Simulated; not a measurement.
Reaction (substitution at a C–F bond): `CC(C)=CF` + NH₃ → `CC(C)=CN` + H–F

Isolated molecules relaxed with PBE0-D4/def2-TZVP; ΔE leaves out vibrations. CCSD(T)/CBS adds triple-zeta CCSD(T) − MP2 to the extrapolated MP2 energy (def2 sets, frozen cores). This one scheme is used for every species. DFT in def2-TZVPP. One conformer a species, not always the lowest.

**Question.** Is it downhill or uphill in electronic energy at CCSD(T)/CBS, and by how much? (An estimate is asked.)

**Answer.** The calculation gave: Downhill: ΔE = -22.5 kJ/mol.

**Question.** What do these levels give: PBE-D4, r2SCAN-D4, ωB97X-V, ωB97M-V, B2PLYP, r2SCAN, PBE0, HF/def2-TZVPP, SCS-MP2/def2-TZVPP, CCSD/def2-TZVPP, MP2/def2-QZVPP, CCSD/CBS(def2)? (Best estimate.)

**Answer.** The program gave: PBE-D4 -19.5, r2SCAN-D4 -14.3, ωB97X-V -12.1, ωB97M-V -13.1, B2PLYP -15.2, r2SCAN -13.1, PBE0 -18.1, HF/def2-TZVPP -2.7, SCS-MP2/def2-TZVPP -21.5, CCSD/def2-TZVPP -17.3, MP2/def2-QZVPP -31.4, CCSD/CBS(def2) -20.5 kJ/mol.

Largest T1 diagnostic among the species: 0.011.

In def2-TZVPP, CCSD(T) changes the Hartree–Fock value by −16.6 kJ/mol (the triples alone add −2.0 kJ/mol) and MP2 changes it by −26.8 kJ/mol. The D4 term adds −6.2 kJ/mol with B3LYP and −3.4 kJ/mol with PBE0; it sums over pairs of atoms, weighted by their polarisabilities, and B3LYP, whose exchange is more repulsive, gets the larger term.

B3LYP here is the variant with VWN-RPA as its local correlation; programs differ in this.

Wall-clock times of runs on species here (2 to 14 atoms): B97M-V/def2-TZVPP single point (2 runs), 0.45 to 1.2 s each on 2 threads; CCSD(T)/def2-TZVPP single point (4 runs), 0.25 s to 3.7 min each on 2 to 4 threads. They ran on various AMD EPYC, Arm Neoverse and Intel Xeon processors (where recorded). Some hosts were shared, so the times are rough. The program was a development build.
